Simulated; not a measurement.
# CH₂NPS: an energy map over two coordinates

A grid of calculations on CH₂NPS, SMILES PN=C=S, to see where the energy is lowest and how it rises around there.

Program: an electronic-structure code. Level of theory: RKS r2SCAN-D4/def2-TZVP. These are calculated values, not measurements.

### 1 The starting structure

SMILES `PN=C=S`, 6 atoms, charge 0, spin multiplicity 1.

Atoms are counted from 1 here; the program's logs count them from 0.

Bond lengths: S1–C2 1.585 Å, C2–N3 1.211 Å, N3–P4 1.712 Å, P4–H5 1.446 Å, P4–H6 1.446 Å. Angles: S1–C2–N3 177.0°, C2–N3–P4 154.4°, N3–P4–H5 97.2°, N3–P4–H6 97.2°, H5–P4–H6 91.6°.

Geometry (Å):

```xyz
6
CH2NPS
S     1.4258   -2.3764    1.5351
C     0.7067   -1.1932    0.7628
N     0.2144   -0.2622    0.1653
P    -1.0842    0.6248   -0.5120
H    -0.4503    0.9402   -1.7729
H    -0.7287    1.9152    0.0358
```

This geometry comes from a loose relaxation at PBE in a small basis, which is not shown.

### 2 The minimum at this level

File input.yaml:

```yaml
crystal:
  periodic: [false, false, false]
  atoms:
    - { symbol: S, position_ang: [1.425781, -2.376371, 1.535071] }
    - { symbol: C, position_ang: [0.706686, -1.193182, 0.762832] }
    - { symbol: "N", position_ang: [0.214372, -0.262248, 0.165266] }
    - { symbol: P, position_ang: [-1.084179, 0.624763, -0.51199] }
    - { symbol: H, position_ang: [-0.450326, 0.94024, -1.772851] }
    - { symbol: H, position_ang: [-0.728664, 1.915228, 0.035813] }
basis:
  gaussian: { orbitals: def2-TZVP }
hamiltonian:
  xc: r2scan
  dispersion: d4
output:
  forces: true
relax:
  f_tol: 0.003
  max_steps: 120
```

On the command line:

```sh
$ dft run input.yaml --threads 1 --pin off --max-ram 2560MiB --backend cpu --events-out ev --progress --plain --runs-dir out
```

The log of the run, cut to the lines that bear on the results:

```text
Warning: RAYON_NUM_THREADS=1 ignored (pool sized by the plan → 1); use --threads N
[...]
Functional definition: r2SCAN
[...]
954 factors; their error is unknown
[...]
mean field -22682.12310603 eV, -833.5526496512 hartree, gradient 1.8e-5 eV, S^2 0.000000; 0 other end points of the search recorded, 0 dependent functions left out
[...]
reference -22682.12311620 eV, -833.5526500251 hartree; 23, 23 occupied and 125, 125 virtual orbitals, 954 factors
relax step   1: F+E_penalty+E_count = -22682.15658480 eV  Δ(F+E_penalty+E_count) = +0.000e0 eV  max|allowed force component| = 7.849e-1 eV/Å  Δτ_max = 0.0000 Å  (31 SCF iters, accepted)
[...]
relax step   7: F+E_penalty+E_count = -22682.19364389 eV  Δ(F+E_penalty+E_count) = -4.984e-5 eV  max|allowed force component| = 4.507e-3 eV/Å  Δτ_max = 0.0058 Å  (36 SCF iters, accepted)
[...]
relax step   8: F+E_penalty+E_count = -22682.19364674 eV  Δ(F+E_penalty+E_count) = -2.844e-6 eV  max|allowed force component| = 3.793e-4 eV/Å  Δτ_max = 0.0016 Å  (36 SCF iters, accepted)
954 factors; their error is unknown
mean field -22682.15989086 eV, -833.5540014691 hartree, gradient 3.5e-5 eV, S^2 0.000000; 1 other end points of the search recorded, 0 dependent functions left out
[...]
reference -22682.15990096 eV, -833.5540018400 hartree; 23, 23 occupied and 125, 125 virtual orbitals, 954 factors
Total energy: -22682.19365683 eV, -833.5552423454 hartree
Atom 0 at     1.381730    -2.365445     1.514371 Å, force     0.000050    -0.000128    -0.000015 eV/Å
Atom 1 at     0.705621    -1.172383     0.752777 Å, force    -0.000099     0.000379    -0.000208 eV/Å
Atom 2 at     0.253883    -0.232732     0.165277 Å, force     0.000039    -0.000278     0.000243 eV/Å
Atom 3 at    -1.057648     0.607760    -0.497532 Å, force    -0.000000     0.000074     0.000013 eV/Å
Atom 4 at    -0.460520     0.920502    -1.751092 Å, force     0.000058    -0.000091    -0.000002 eV/Å
Atom 5 at    -0.739396     1.890727     0.030340 Å, force    -0.000048     0.000044    -0.000031 eV/Å
Dipole moment:    -0.186798     0.369051    -0.230773 e Å
```

It took 1.8 min on 1 thread of Arm Neoverse N1, shared host; peak memory 0.17 GiB.

The steps of the relaxation:

```
step  energy from step 1 (eV)  largest force component (eV/Å)
   1                   0.0000                          0.7849
   2                  -0.0314                          0.3605
   3                  -0.0360                          0.1360
   4                  -0.0364                          0.0334
   5                  -0.0365                          0.0396
   6                  -0.0370                          0.0192
   7                  -0.0371                          0.0045
   8                  -0.0371                          0.0004
```

Close pairs (by a distance rule), those that changed most:

```
 bond  before (Å)  after (Å)  change (Å)
P4–H6       1.446      1.423      -0.023
P4–H5       1.446      1.423      -0.023
N3–P4       1.712      1.693      -0.019
S1–C2       1.585      1.569      -0.017
C2–N3       1.211      1.197      -0.014
```

### 3 Plan of the scan

First coordinate, umbrella angle at P4 (between each of its bonds and their common axis; 90 is planar): 15 values from 46.8 to 133.2 °. Second coordinate, change of the bonds P4–N3, P4–H5, P4–H6, all alike: 15 values from −0.166 to 0.257 Å.

Nothing else is relaxed (all other coordinates rigid). Energies count from the relaxed molecule at the same level. Points are written as (first, second).

Of the runs on the grid, 3 are shown in the steps below; the others differ only in the two coordinates.

### 4 The run at (120.8°, −0.015 Å)

File input.yaml:

```yaml
crystal:
  periodic: [false, false, false]
  atoms:
    - { symbol: S, position_ang: [1.347974, -2.372862, 1.513127] }
    - { symbol: C, position_ang: [0.680629, -1.175495, 0.750561] }
    - { symbol: "N", position_ang: [0.235756, -0.232903, 0.162534] }
    - { symbol: P, position_ang: [-1.057648, 0.60776, -0.497532] }
    - { symbol: H, position_ang: [-0.474156, 0.914607, -1.741996] }
    - { symbol: H, position_ang: [-0.751132, 1.87822, 0.027294] }
basis:
  gaussian: { orbitals: def2-TZVP }
hamiltonian:
  xc: r2scan
  dispersion: d4
output:
  forces: true
```

On the command line:

```sh
$ dft run input.yaml --threads 1 --pin off --max-ram 2560MiB --backend cpu --events-out ev --progress --plain --runs-dir out
```

The log of the run, cut to the lines that bear on the results:

```text
Warning: RAYON_NUM_THREADS=1 ignored (pool sized by the plan → 1); use --threads N
[...]
[... 1 set-up line as earlier in the session ...]
[...]
954 factors; their error is unknown
[...]
mean field -22682.15209041 eV, -833.5537148078 hartree, gradient 5.6e-5 eV, S^2 0.000000; 0 other end points of the search recorded, 0 dependent functions left out
[...]
reference -22682.15210047 eV, -833.5537151775 hartree; 23, 23 occupied and 125, 125 virtual orbitals, 954 factors
Total energy: -22682.18591507 eV, -833.5549578411 hartree
Atom 0 at     1.347974    -2.372862     1.513127 Å, force    -0.010557     0.013751    -0.009353 eV/Å
Atom 1 at     0.680629    -1.175495     0.750561 Å, force     0.046547    -0.024914     0.020855 eV/Å
Atom 2 at     0.235756    -0.232903     0.162534 Å, force     0.263864    -0.188200     0.144222 eV/Å
Atom 3 at    -1.057648     0.607760    -0.497532 Å, force    -0.525843    -0.156806     0.003003 eV/Å
Atom 4 at    -0.474156     0.914607    -1.741996 Å, force     0.142601     0.075155    -0.268257 eV/Å
Atom 5 at    -0.751132     1.878220     0.027294 Å, force     0.083388     0.281014     0.109530 eV/Å
Dipole moment:    -0.169644     0.363869    -0.225251 e Å
```

Wall time 12 s (1 thread of Arm Neoverse N1, shared host); peak memory 0.17 GiB.

That is 0.7 kJ/mol from the zero.

### 5 Grid point (108.5°, 0.015 Å)

File input.yaml:

```yaml
crystal:
  periodic: [false, false, false]
  atoms:
    - { symbol: S, position_ang: [0.55596, -2.827868, 1.636907] }
    - { symbol: C, position_ang: [0.202843, -1.51223, 0.859122] }
    - { symbol: "N", position_ang: [0.002252, -0.491808, 0.266948] }
    - { symbol: P, position_ang: [-1.057648, 0.60776, -0.497532] }
    - { symbol: H, position_ang: [-0.731197, 0.823339, -1.881606] }
    - { symbol: H, position_ang: [-1.043516, 1.909861, 0.113367] }
basis:
  gaussian: { orbitals: def2-TZVP }
hamiltonian:
  xc: r2scan
  dispersion: d4
output:
  forces: true
```

On the command line:

```sh
$ dft run input.yaml --threads 1 --pin off --max-ram 2560MiB --backend cpu --events-out ev --progress --plain --runs-dir out
```

The log of the run, cut to the lines that bear on the results:

```text
Warning: RAYON_NUM_THREADS=1 ignored (pool sized by the plan → 1); use --threads N
[...]
[... 1 set-up line as earlier in the session ...]
[...]
954 factors; their error is unknown
[...]
mean field -22681.50217758 eV, -833.5298309518 hartree, gradient 2.8e-5 eV, S^2 0.000000; 0 other end points of the search recorded, 0 dependent functions left out
[...]
reference -22681.50218788 eV, -833.5298313302 hartree; 23, 23 occupied and 125, 125 virtual orbitals, 954 factors
Total energy: -22681.53554796 eV, -833.5310572906 hartree
Atom 0 at     0.555960    -2.827868     1.636907 Å, force    -0.039945     0.042572    -0.029921 eV/Å
Atom 1 at     0.202843    -1.512230     0.859122 Å, force     0.103895    -0.075726     0.058995 eV/Å
Atom 2 at     0.002252    -0.491808     0.266948 Å, force    -0.073108     1.591837    -0.880186 eV/Å
Atom 3 at    -1.057648     0.607760    -0.497532 Å, force    -2.093077    -1.158734     0.304241 eV/Å
Atom 4 at    -0.731197     0.823339    -1.881606 Å, force     0.965629     0.098395     0.822074 eV/Å
Atom 5 at    -1.043516     1.909861     0.113367 Å, force     1.136605    -0.498344    -0.275202 eV/Å
Dipole moment:    -0.058088     0.447803    -0.253482 e Å
```

Run time: 11 s. Hardware: 1 thread of Arm Neoverse N1, shared host; peak memory 0.17 GiB.

On the map this point reads 63 kJ/mol.

### 6 The run at (96.2°, 0.257 Å)

File input.yaml:

```yaml
crystal:
  periodic: [false, false, false]
  atoms:
    - { symbol: S, position_ang: [-0.226396, -3.293107, 1.767769] }
    - { symbol: C, position_ang: [-0.249038, -1.919715, 1.010255] }
    - { symbol: "N", position_ang: [-0.196111, -0.868409, 0.440937] }
    - { symbol: P, position_ang: [-1.057648, 0.60776, -0.497532] }
    - { symbol: H, position_ang: [-1.00859, 0.73379, -2.17238] }
    - { symbol: H, position_ang: [-1.391101, 2.06445, 0.270879] }
basis:
  gaussian: { orbitals: def2-TZVP }
hamiltonian:
  xc: r2scan
  dispersion: d4
output:
  forces: true
```

On the command line:

```sh
$ dft run input.yaml --threads 1 --pin off --max-ram 2560MiB --backend cpu --events-out ev --progress --plain --runs-dir out
```

The log of the run, cut to the lines that bear on the results:

```text
Warning: RAYON_NUM_THREADS=1 ignored (pool sized by the plan → 1); use --threads N
[...]
[... 1 set-up line as earlier in the session ...]
[...]
954 factors; their error is unknown
[...]
mean field -22678.29895234 eV, -833.4121145953 hartree, gradient 4.1e-5 eV, S^2 0.000000; 1 other end points of the search recorded, 0 dependent functions left out
[...]
reference -22678.29896287 eV, -833.4121149822 hartree; 23, 23 occupied and 125, 125 virtual orbitals, 954 factors
Total energy: -22678.33101015 eV, -833.4132926982 hartree
Atom 0 at    -0.226396    -3.293107     1.767769 Å, force     0.051855    -0.224154     0.130077 eV/Å
Atom 1 at    -0.249038    -1.919715     1.010255 Å, force    -0.530947     0.497290    -0.348232 eV/Å
Atom 2 at    -0.196111    -0.868409     0.440937 Å, force    -0.217921     3.610221    -2.010818 eV/Å
Atom 3 at    -1.057648     0.607760    -0.497532 Å, force    -2.168923    -1.053021     0.238025 eV/Å
Atom 4 at    -1.008590     0.733790    -2.172380 Å, force     1.078269    -0.179275     3.267530 eV/Å
Atom 5 at    -1.391101     2.064450     0.270879 Å, force     1.787667    -2.651062    -1.276583 eV/Å
Dipole moment:    -0.133465     0.656759    -0.379337 e Å
```

Wall time 13 s (1 thread of Arm Neoverse N1, shared host); peak memory 0.17 GiB.

Energy on the map's scale: 373 kJ/mol.

### 7 Energy over the grid

225 points were computed. Energies in kJ/mol, from the relaxed molecule at the same level:

| change of the bonds P4–N3, P4–H5, P4–H6, all alike (Å) ↓, umbrella angle at P4 (between each of its bonds and their common axis; 90 is planar) (°) → | 46.8 | 53.0 | 59.2 | 65.3 | 71.5 | 77.7 | 83.8 | 90.0 | 96.2 | 102.3 | 108.5 | 114.7 | 120.8 | 127.0 | 133.2 |
| --- | --- | --- | --- | --- | --- | --- | --- | --- | --- | --- | --- | --- | --- | --- | --- |
| 0.257 | 189 | 152 | 147 | 170 | 218 | 286 | 361 | 402 | 373 | 299 | 226 | 173 | 145 | 145 | 176 |
| 0.227 | 166 | 128 | 122 | 144 | 193 | 262 | 333 | 370 | 342 | 271 | 199 | 146 | 118 | 120 | 153 |
| 0.197 | 145 | 105 | 98 | 120 | 169 | 237 | 306 | 338 | 311 | 244 | 173 | 120 | 94 | 96 | 132 |
| 0.166 | 126 | 83 | 75 | 97 | 146 | 213 | 277 | 307 | 281 | 217 | 148 | 96 | 70 | 74 | 112 |
| 0.136 | 111 | 65 | 56 | 77 | 126 | 191 | 252 | 278 | 253 | 193 | 125 | 74 | 49 | 55 | 96 |
| 0.106 | 98 | 50 | 39 | 60 | 107 | 171 | 228 | 252 | 228 | 170 | 105 | 55 | 32 | 39 | 83 |
| 0.076 | 90 | 39 | 26 | 46 | 92 | 153 | 206 | 228 | 205 | 150 | 87 | 39 | 17 | 27 | 74 |
| 0.045 | 86 | 31 | 16 | 35 | 79 | 138 | 188 | 207 | 186 | 133 | 73 | 27 | 6 | 19 | 69 |
| 0.015 | 87 | 29 | 12 | 29 | 72 | 127 | 174 | 192 | 171 | 121 | 63 | 19 | 1 | 16 | 70 |
| −0.015 | 95 | 33 | 13 | 28 | 69 | 121 | 165 | 181 | 161 | 114 | 59 | 17 | 1 | 18 | 77 |
| −0.045 | 109 | 43 | 20 | 33 | 71 | 121 | 162 | 177 | 157 | 113 | 60 | 21 | 7 | 28 | 90 |
| −0.076 | 132 | 62 | 36 | 46 | 82 | 128 | 166 | 180 | 161 | 119 | 69 | 32 | 21 | 45 | 112 |
| −0.106 | 164 | 89 | 60 | 67 | 100 | 144 | 179 | 191 | 173 | 133 | 86 | 52 | 44 | 72 | 143 |
| −0.136 | 207 | 127 | 94 | 98 | 128 | 168 | 201 | 212 | 195 | 157 | 113 | 82 | 77 | 108 | 185 |
| −0.166 | 262 | 177 | 140 | 141 | 167 | 204 | 235 | 245 | 228 | 192 | 151 | 123 | 122 | 157 | 238 |

The dipole moment (D) at each point:

```csv
"change of the bonds P4–N3, P4–H5, P4–H6, all alike (Å) ↓, umbrella angle at P4 (between each of its bonds and their common axis; 90 is planar) (°) →",46.8,53.0,59.2,65.3,71.5,77.7,83.8,90.0,96.2,102.3,108.5,114.7,120.8,127.0,133.2
0.257,3.87,3.46,3.02,2.64,2.34,2.15,2.24,2.93,3.70,3.74,3.54,3.42,3.42,3.52,3.70
0.227,3.72,3.30,2.87,2.51,2.25,2.13,2.29,2.92,3.57,3.61,3.40,3.28,3.28,3.40,3.59
0.197,3.57,3.14,2.71,2.38,2.16,2.10,2.31,2.88,3.44,3.47,3.27,3.14,3.14,3.27,3.48
0.166,3.41,2.97,2.55,2.24,2.07,2.07,2.30,2.82,3.30,3.32,3.13,2.99,3.00,3.14,3.36
0.136,3.25,2.81,2.39,2.10,1.98,2.03,2.27,2.74,3.17,3.19,2.99,2.86,2.86,3.01,3.25
0.106,3.10,2.64,2.23,1.98,1.89,1.97,2.22,2.65,3.03,3.05,2.86,2.72,2.72,2.88,3.13
0.076,2.94,2.48,2.08,1.85,1.81,1.92,2.16,2.56,2.89,2.91,2.73,2.59,2.59,2.75,3.02
0.045,2.77,2.31,1.93,1.73,1.73,1.85,2.08,2.45,2.76,2.78,2.61,2.46,2.46,2.62,2.90
0.015,2.62,2.15,1.78,1.63,1.66,1.79,2.01,2.35,2.63,2.65,2.49,2.34,2.33,2.49,2.79
−0.015,2.46,1.99,1.65,1.53,1.59,1.72,1.93,2.24,2.50,2.53,2.37,2.23,2.21,2.37,2.68
−0.045,2.31,1.84,1.52,1.44,1.52,1.65,1.85,2.14,2.38,2.41,2.26,2.12,2.10,2.26,2.57
−0.076,2.16,1.69,1.40,1.36,1.46,1.59,1.77,2.04,2.26,2.29,2.16,2.01,1.99,2.15,2.47
−0.106,2.02,1.55,1.29,1.30,1.41,1.52,1.69,1.94,2.15,2.18,2.06,1.92,1.88,2.04,2.37
−0.136,1.88,1.42,1.20,1.24,1.36,1.46,1.61,1.85,2.05,2.08,1.97,1.83,1.79,1.94,2.28
−0.166,1.75,1.30,1.12,1.20,1.31,1.41,1.54,1.77,1.96,1.99,1.88,1.75,1.70,1.85,2.19
```

On the same grid, largest force on an atom (eV/Å):

```
change of the bonds P4–N3, P4–H5, P4–H6, all alike (Å) ↓, umbrella angle at P4 (between each of its bonds and their common axis; 90 is planar) (°) →  46.8  53.0  59.2  65.3  71.5  77.7  83.8  90.0  96.2  102.3  108.5  114.7  120.8  127.0  133.2
                                                                                                                                               0.257   7.8   6.3   4.3   3.4   3.5   3.5   3.8   4.1   4.1    3.9    3.7    3.5    4.0    5.9    7.4
                                                                                                                                               0.227   7.5   6.0   4.1   3.3   3.4   3.6   3.9   4.2   4.2    3.9    3.7    3.4    3.8    5.7    7.1
                                                                                                                                               0.197   7.1   5.7   3.8   3.2   3.4   3.6   3.9   4.2   4.1    3.9    3.6    3.3    3.5    5.4    6.8
                                                                                                                                               0.166   6.6   5.3   3.4   3.0   3.3   3.5   3.9   4.1   4.1    3.8    3.5    3.1    3.2    5.0    6.4
                                                                                                                                               0.136   6.1   4.7   2.9   2.7   3.1   3.4   3.8   4.0   3.9    3.7    3.3    2.9    2.8    4.6    5.9
                                                                                                                                               0.106   5.4   4.2   2.4   2.4   2.9   3.3   3.6   3.8   3.7    3.4    3.0    2.6    2.3    4.1    5.3
                                                                                                                                               0.076   4.6   3.5   1.8   2.1   2.6   3.0   3.4   3.5   3.4    3.1    2.7    2.2    1.8    3.4    4.6
                                                                                                                                               0.045   3.7   2.6   1.0   1.6   2.2   2.7   3.0   3.1   3.0    2.8    2.3    1.7    1.1    2.6    3.7
                                                                                                                                               0.015   2.6   1.6   0.3   1.4   2.6   2.9   2.6   2.6   2.5    2.8    2.4    1.2    0.4    1.7    2.7
                                                                                                                                              −0.015   3.0   1.5   0.8   2.1   3.2   3.2   2.1   2.0   2.0    3.0    2.9    1.9    0.5    1.4    2.9
                                                                                                                                              −0.045   4.1   2.5   1.9   3.1   3.8   3.6   2.3   1.3   2.1    3.3    3.4    2.7    1.6    2.3    3.8
                                                                                                                                              −0.076   5.3   3.7   3.3   4.2   4.6   4.1   2.5   1.1   2.2    3.8    4.1    3.7    2.9    3.5    5.0
                                                                                                                                              −0.106   6.7   5.0   4.9   5.4   5.5   4.7   2.9   2.0   2.5    4.3    5.0    4.8    4.3    4.8    6.4
                                                                                                                                              −0.136   8.3   6.5   6.6   6.9   6.6   5.4   3.3   3.0   3.2    4.9    5.9    6.2    6.0    6.3    8.0
                                                                                                                                              −0.166  10.2   8.8   8.7   8.5   7.9   6.3   4.4   4.3   4.4    5.6    7.1    7.8    8.0    8.2    9.8
```

Energy (kJ/mol) at eleven even steps along the easiest path on the interpolated surface, from (120.8°, −0.015 Å): 0, 17, 58, 109, 154, 176, 166, 127, 78, 34, 12.

### 8 Summary of results

```
                       quantity                                                                            value
                   lowest point                                                   (120.8°, −0.015 Å), 0.7 kJ/mol
         highest computed point                                    (90.0°, 0.257 Å), 402 kJ/mol above the lowest
              dipole moment (D)  1.12 at (59.2°, −0.166 Å) to 3.87 at (46.8°, 0.257 Å); 2.21 at the lowest point
largest force on an atom (eV/Å)    0.3 at (59.2°, 0.015 Å) to 10.2 at (46.8°, −0.166 Å); 0.5 at the lowest point
        time for the whole task                                                  47 min on 1 thread, shared host
```

The lowest computed point is at (120.8°, −0.015 Å), 0.7 kJ/mol from the relaxed molecule at the same level. The grid is coarse, so the lowest point of the scanned range may lie between grid points; coordinates that were held can hide deeper minima. There is a further well near (59.2°, 0.015 Å) (11 kJ/mol above the lowest at that grid point). The highest computed point, (90.0°, 0.257 Å), lies 402 kJ/mol above the lowest. On the interpolated surface the easiest way out of the lowest well to the well at (59.2°, 0.015 Å) passes a barrier of about 180 kJ/mol. Round the minimum the valley is somewhat tilted: raising the first coordinate shifts the best value of the second coordinate upwards (coupling k₁₂/√(k₁₁k₂₂) about −0.2).
